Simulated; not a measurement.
Born–Oppenheimer molecular dynamics of F2H2Si (5 atoms, charge 0, multiplicity 1). It starts from a relaxed structure.

Level of theory: RKS r2SCANh-D4/def2-SVP.

```
ensemble                      : NVE (velocity Verlet)
time step                     : 0.5 fs
steps asked                   : 150
starting velocities drawn for : 100 K
seed                          : 865569
```

Frames 2.5 fs apart, positions in Å, forces in eV/Å.

Velocities at 35 fs (Å/ps):

```
Si -0.07 0.33 0.14
F 0.50 -0.87 -0.23
H 4.18 10.98 8.55
F 0.10 -0.12 -0.84
H -13.46 -1.34 7.67
```

```xyz
5
Properties=species:S:1:pos:R:3:forces:R:3 time_fs=35 energy_less_start_eV=0.013 T=66
Si 0.025 -0.035 -0.031 -0.32 0.25 0.39
F -0.015 0.023 1.583 0.15 -0.16 -0.16
H 1.430 -0.004 -0.487 -0.04 0.03 -0.01
F -0.752 1.297 -0.501 0.15 -0.02 -0.18
H -0.765 -1.192 -0.485 0.06 -0.11 -0.04
5
Properties=species:S:1:pos:R:3:forces:R:3 time_fs=37.5 energy_less_start_eV=0.019 T=51
Si 0.024 -0.034 -0.030 -0.42 0.10 0.35
F -0.013 0.021 1.582 0.14 -0.13 -0.07
H 1.438 0.023 -0.466 -0.13 -0.06 -0.06
F -0.751 1.296 -0.503 0.13 0.01 -0.19
H -0.795 -1.197 -0.466 0.29 0.09 -0.02
5
Properties=species:S:1:pos:R:3:forces:R:3 time_fs=40 energy_less_start_eV=0.025 T=35
Si 0.023 -0.032 -0.028 -0.44 0.08 0.33
F -0.011 0.018 1.581 0.11 -0.11 0.04
H 1.439 0.047 -0.449 -0.12 -0.13 -0.12
F -0.751 1.296 -0.506 0.08 0.04 -0.20
H -0.808 -1.197 -0.450 0.36 0.12 -0.06
5
Properties=species:S:1:pos:R:3:forces:R:3 time_fs=42.5 energy_less_start_eV=0.024 T=37
Si 0.020 -0.031 -0.026 -0.31 0.22 0.33
F -0.009 0.015 1.580 0.08 -0.08 0.18
H 1.434 0.063 -0.439 -0.03 -0.16 -0.17
F -0.749 1.296 -0.510 0.03 0.07 -0.19
H -0.800 -1.190 -0.437 0.24 -0.05 -0.15
5
Properties=species:S:1:pos:R:3:forces:R:3 time_fs=45 energy_less_start_eV=0.021 T=47
Si 0.017 -0.029 -0.023 -0.10 0.37 0.28
F -0.007 0.011 1.580 0.05 -0.06 0.30
H 1.426 0.070 -0.439 0.04 -0.15 -0.17
F -0.748 1.296 -0.514 -0.03 0.10 -0.17
H -0.779 -1.187 -0.434 0.04 -0.25 -0.23
5
Properties=species:S:1:pos:R:3:forces:R:3 time_fs=47.5 energy_less_start_eV=0.012 T=70
Si 0.014 -0.026 -0.020 0.08 0.27 0.07
F -0.004 0.008 1.581 0.01 -0.03 0.38
H 1.421 0.068 -0.448 0.04 -0.12 -0.13
F -0.747 1.296 -0.519 -0.09 0.11 -0.14
H -0.755 -1.197 -0.443 -0.03 -0.23 -0.19
5
Properties=species:S:1:pos:R:3:forces:R:3 time_fs=50 energy_less_start_eV=0.004 T=89
Si 0.011 -0.023 -0.016 0.17 -0.07 -0.24
F -0.001 0.004 1.583 -0.02 -0.01 0.41
H 1.417 0.059 -0.466 -0.03 -0.06 -0.04
F -0.746 1.297 -0.524 -0.14 0.11 -0.09
H -0.732 -1.220 -0.464 0.02 0.04 -0.04
5
Properties=species:S:1:pos:R:3:forces:R:3 time_fs=52.5 energy_less_start_eV=0.008 T=80
Si 0.008 -0.020 -0.013 0.24 -0.38 -0.49
F 0.001 0.000 1.586 -0.05 0.01 0.36
H 1.411 0.046 -0.485 -0.07 0.00 0.05
F -0.746 1.298 -0.530 -0.16 0.09 -0.04
H -0.708 -1.240 -0.486 0.04 0.28 0.11
5
Properties=species:S:1:pos:R:3:forces:R:3 time_fs=55 energy_less_start_eV=0.015 T=62
Si 0.006 -0.018 -0.011 0.32 -0.43 -0.55
F 0.004 -0.004 1.590 -0.07 0.03 0.25
H 1.402 0.033 -0.501 -0.02 0.07 0.11
F -0.746 1.300 -0.535 -0.17 0.06 0.03
H -0.682 -1.245 -0.503 -0.07 0.28 0.17
5
Properties=species:S:1:pos:R:3:forces:R:3 time_fs=57.5 energy_less_start_eV=0.021 T=46
Si 0.004 -0.016 -0.010 0.40 -0.21 -0.41
F 0.006 -0.007 1.595 -0.08 0.04 0.08
H 1.392 0.024 -0.511 0.09 0.12 0.13
F -0.747 1.301 -0.541 -0.14 0.00 0.09
H -0.661 -1.234 -0.510 -0.26 0.05 0.12
5
Properties=species:S:1:pos:R:3:forces:R:3 time_fs=60 energy_less_start_eV=0.026 T=32
Si 0.004 -0.015 -0.010 0.43 0.04 -0.20
F 0.008 -0.011 1.600 -0.09 0.06 -0.12
H 1.388 0.023 -0.513 0.15 0.13 0.12
F -0.748 1.303 -0.546 -0.10 -0.06 0.15
H -0.655 -1.221 -0.511 -0.39 -0.18 0.05
5
Properties=species:S:1:pos:R:3:forces:R:3 time_fs=62.5 energy_less_start_eV=0.021 T=45
Si 0.004 -0.014 -0.010 0.35 0.05 -0.08
F 0.010 -0.014 1.605 -0.10 0.08 -0.30
H 1.391 0.029 -0.508 0.11 0.11 0.12
F -0.749 1.304 -0.551 -0.05 -0.11 0.20
H -0.672 -1.216 -0.508 -0.31 -0.12 0.06
```

Of the whole run (75 fs, mean temperature of the second half 54 K): The conserved energy stayed within 0.016 meV per atom of its start (net change 0.014 meV per atom), so the integration is sound. Over the second half the temperature averaged 0.54 of the 100 K drawn at the start: a run that starts near a minimum puts about half its kinetic energy into the potential. A run of 0.075 ps of so small a system gives no equilibrium averages.

Time of the run: 4.6 min on 1 thread of Arm Neoverse V1 (shared host), peak memory 0.11 GiB.
